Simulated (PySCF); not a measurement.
formamide (CH3NO), SMILES C(=O)N. Atoms are numbered in the order given.

```xyz
6

N      0.1574    -1.0772     0.0000
C     -0.3841     0.1604     0.0000
O      0.2443     1.1897     0.0000
H      1.1586    -1.1765     0.0000
H     -0.4193    -1.8981     0.0000
H     -1.4909     0.1351     0.0000
```
Charge 0, spin multiplicity 1.

The structure is a stationary point at PBE0-D3(BJ)/def2-TZVP. One conformer was computed; it need not be the lowest.

The numbers are results of PBE0/def2-TZVPD (PySCF), not measurements.

Mulliken values depend strongly on the basis, most of all with diffuse functions as here. ESP charges are fitted to the potential on shells at 1.4 to 2.0 van der Waals radii. Atomic charges (e):

```json
[
 {"atom": "N1", "Mulliken": "-0.22", "ESP fit": "?", "IAO": "-0.53", "meta-Löwdin": "-0.43"},
 {"atom": "C2", "Mulliken": "0.13", "ESP fit": "?", "IAO": "0.33", "meta-Löwdin": "0.32"},
 {"atom": "O3", "Mulliken": "-0.47", "ESP fit": "?", "IAO": "-0.49", "meta-Löwdin": "-0.47"},
 {"atom": "H4", "Mulliken": "0.19", "ESP fit": "0.43", "IAO": "0.29", "meta-Löwdin": "0.25"},
 {"atom": "H5", "Mulliken": "0.17", "ESP fit": "0.39", "IAO": "0.29", "meta-Löwdin": "0.25"},
 {"atom": "H6", "Mulliken": "0.20", "ESP fit": "0.02", "IAO": "0.10", "meta-Löwdin": "0.07"}
]
```

Q: What belongs in the gaps? (The exact figures need the calculation; the answer reports its results.)

A: 
- N1, ESP fit: -0.91
- C2, ESP fit: 0.60
- O3, ESP fit: -0.53
